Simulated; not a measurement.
Born–Oppenheimer molecular dynamics of AlH5OSi (8 atoms, charge 0, multiplicity 1). It starts at the highest image of a converged band. Of that band: Neighbouring images differ by up to 1.2 eV, so the band resolves the path poorly. A vibrational analysis at the climbing image gives one clearly imaginary mode, 1298i cm⁻¹: a first-order saddle point.

These are results of an electronic-structure code, RKS PBE-D4/def2-SVP, not measurements.

```json
{
  "ensemble": "NVE (velocity Verlet)",
  "time step": "0.5 fs",
  "steps asked": "200",
  "starting velocities drawn for": "100 K",
  "seed": "10077"
}
```

First frame:

```xyz
8
Properties=species:S:1:pos:R:3
Al 0.609 -0.086 -0.770
O 0.391 -0.128 1.126
Si -0.221 -0.322 2.711
H -1.647 -0.790 2.618
H 0.605 -1.341 3.443
H -0.155 0.990 3.440
H 1.549 0.202 0.677
H -0.787 -0.504 -1.516
```

Question: How far do the bonds stretch over the last three quarters of this one trajectory? (Pairs bonded in most of those frames.)

Answer: 
```json
{"bond": "Al1–H8", "mean (Å)": "1.691", "spread (Å)": "0.012", "shortest": "1.67", "longest": "1.71"}
{"bond": "O2–Si3", "mean (Å)": "1.722", "spread (Å)": "0.024", "shortest": "1.67", "longest": "1.75"}
{"bond": "O2–H7", "mean (Å)": "0.984", "spread (Å)": "0.032", "shortest": "0.93", "longest": "1.04"}
{"bond": "Si3–H4", "mean (Å)": "1.500", "spread (Å)": "0.034", "shortest": "1.44", "longest": "1.55"}
{"bond": "Si3–H5", "mean (Å)": "1.505", "spread (Å)": "0.016", "shortest": "1.48", "longest": "1.53"}
{"bond": "Si3–H6", "mean (Å)": "1.507", "spread (Å)": "0.020", "shortest": "1.48", "longest": "1.54"}
```

Pairs bonded in part of these frames only: Al1–O2 31 %.

Mean temperature of the second half: 455 K. The conserved energy stayed within 0.15 meV per atom of its start (net change -0.11 meV per atom), so the integration is sound. The kinetic energy rose, since the run started high on the potential surface and went downhill. It ends in pieces (AlH + H4OSi), so much of that is their flight and rotation, not heat. A run of 0.1 ps of so small a system gives no equilibrium averages. The orbitals stay closed-shell, which can raise the energy where a bond breaks towards radicals; this wasn't checked here.

Time of the run: 3.1 min on 1 thread of Intel(R) Xeon(R) 6975P-C (Granite Rapids), on a shared host, peak memory 0.14 GiB.
